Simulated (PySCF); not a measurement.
An unknown is described by computed data only.

Formula: C5H6.

- Couplings: largest of the computed one-bond spin–spin couplings (means over like bonds): 13C–1H +274.6, 13C–13C +198.3, 13C–1H +172.3, 13C–1H +169.1, 13C–1H +135.5 (×3), 13C–13C +92.9, 13C–13C +79.1, 13C–13C +46.6 Hz [B3LYP/pcJ-1, spin–dipole term left out]
- 13C NMR: chemical shifts (computed TMS as zero) by class: 141.4 (1 C), 134.0 (1 C), 89.2 (1 C), 84.3 (1 C), 27.4 (1 C) ppm [GIAO B3LYP/pcSseg-2]
- Rotational structure: rotational constants A, B, C: 9.364, 4.002, 2.854 GHz [PBE0-D3(BJ)/def2-SVP]
- 1H NMR: chemical shifts (computed TMS as zero) by class: 5.63 (1 H), 5.53 (1 H), 2.87 (1 H), 1.96 (3 H) ppm [GIAO B3LYP/pcSseg-2]
- Dipole: 0.55 D [B3LYP/pcSseg-2]

Gas-phase values; electronic properties from PySCF, density fitting. Levels stand in brackets. Isolated species at its PBE0-D3(BJ)/def2-SVP geometry, gas phase. NMR values are class means; diastereotopic atoms form classes of their own.

Problem. Propose a structure and show how it fits.

Solution. Numbering: `[CH:1]#[C:2][C:3](=[CH2:4])[CH3:5]`. Its formula, C5H6, gives 3 degrees of unsaturation: 0 rings and 3 π bonds in the structure found. 5 carbons fall into 5 classes; from least to most shielded: fully substituted alkene carbon [C3] (141.4 ppm), terminal =CH2 carbon [C4] (134.0 ppm), alkyne carbon [C2] (89.2 ppm), terminal alkyne carbon [C1] (84.3 ppm), allylic carbon [C5] (27.4 ppm). Hydrogen classes from least to most shielded: 1 H on a terminal =CH2 carbon, C4 (5.63 ppm), 1 H on a terminal =CH2 carbon, C4 (5.53 ppm), 1 H on a terminal alkyne carbon, C1 (2.87 ppm), 3 H on an allylic carbon, C5 (1.96 ppm). The couplings run between: +274.6 Hz, terminal alkyne carbon [C1] and its hydrogen; +198.3 Hz, terminal alkyne carbon [C1] and alkyne carbon [C2]; +172.3 Hz, terminal =CH2 carbon [C4] and its hydrogen; +169.1 Hz, terminal =CH2 carbon [C4] and its hydrogen; +135.5 Hz, allylic carbon [C5] and its hydrogen (with 2 like pairs); +92.9 Hz, alkyne carbon [C2] and fully substituted alkene carbon [C3]; +79.1 Hz, fully substituted alkene carbon [C3] and terminal =CH2 carbon [C4]; +46.6 Hz, fully substituted alkene carbon [C3] and allylic carbon [C5]. The optimised geometry has point group Cs and is an asymmetric top. Structure: `C#CC(=C)C`. Computed isomers that give other values at the same levels: `C=CC1C=C1` (rotational constant A: 19.550 GHz; this holds for the one conformer computed); `C=C1C=C1C` (rotational constant A: 12.050 GHz; this holds for the one conformer computed); `C1=C[C@H]2C[C@@H]12` (rotational constant A: 10.927 GHz; this holds for the one conformer computed). The assignments are read from this structure; whether some other isomer fits the data as well wasn't checked.

Wall-clock times with 11 atoms in the input: B3LYP/pcJ-1 indirect spin-spin coupling, 18 s; PBE0-D3(BJ)/def2-SVP geometry optimisation (4 runs), 7.1 to 39 s each; B3LYP/pcSseg-2 NMR shielding, 33 s. They ran on one thread of Intel Xeon Platinum 8259CL (where recorded). This isn't a like-for-like benchmark. Some hosts were shared, so the times are rough.
